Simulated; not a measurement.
Saddle point of C2H3ClF2, closed shell (C₂H₃ClF₂ (FCC(F)Cl) → C₂H₂F₂ (FC=CF) + HCl; bonds formed: Cl1–H8; bonds broken: Cl1–C2, C5–H8), PBE0-D4/def2-TZVP structure:

Cl1  (-1.392, -1.762, 0.296)
C2  (-0.220, 0.336, -0.682)
F3  (0.199, -0.183, -1.781)
H4  (-1.197, 0.806, -0.715)
C5  (0.608, 0.295, 0.451)
F6  (0.294, 1.177, 1.425)
H7  (1.675, 0.139, 0.309)
H8  (0.033, -0.808, 0.697)
(Å)

Energies are electronic, without zero-point energy. Barriers and step energies count from the start structure reached by relaxing down the imaginary mode; all methods use the PBE0-D4 structures, on which another method's saddle can fall below an end. Basis: def2-TZVPP, with def2-QZVPP for the basis limit; cores frozen in the correlated methods. B3LYP uses VWN-RPA correlation. Extrapolation: Hartree–Fock as exp(−7.88 √X), correlation as X^−2.97.

| method | barrier (kJ/mol) | step energy (kJ/mol) |
| --- | --- | --- |
| SPW92 | 233.3 | 105.3 |
| PBE-D4 | 235.2 | 84.9 |
| BLYP-D4 | 229.5 | 69.2 |
| r2SCAN-D4 | ? | 93.2 |
| B97M-V | 259.4 | 86.8 |
| PBE0-D4 | ? | 97.2 |
| B3LYP-D4 | 256.8 | 80.6 |
| r2SCAN0-D4 | 275.0 | 101.5 |
| BHLYP-D4 | 290.0 | 94.4 |
| CAM-B3LYP-D4 | 277.1 | 89.5 |
| wB97X-V | 290.7 | 102.0 |
| wB97M-V | 280.1 | 92.9 |
| B2PLYP | ? | 85.1 |
| PBE-QIDH | 293.6 | 105.0 |
| RPA on PBE | 283.3 | 88.4 |
| HF | 315.8 | 88.7 |
| MP2 | 301.6 | 96.1 |
| CCSD | 305.4 | 89.3 |
| CCSD(T) | 293.2 | 87.9 |

Q: Fill in the withheld barriers. (To be estimated.)

A: Computed: B2PLYP 273.1; r2SCAN-D4 250.7; PBE0-D4 267.6 kJ/mol. Each is the energy of the saddle less that of the start structure, by the same method.

For comparison, the barrier by CCSD(T) at an estimated basis limit (MP2 extrapolated from triple and quadruple zeta, plus CCSD(T) − MP2 in triple zeta) is 289.0 kJ/mol.

The T1 diagnostic stays at or below 0.022.

For scale, one of the runs: CCSD(T)/def2-TZVPP, 208 basis functions (an equivalent command: `dft run in.yaml --threads 4`). Time: 86 s of wall clock on 4 CPU threads; the host was shared. Peak host memory: 3 GiB.
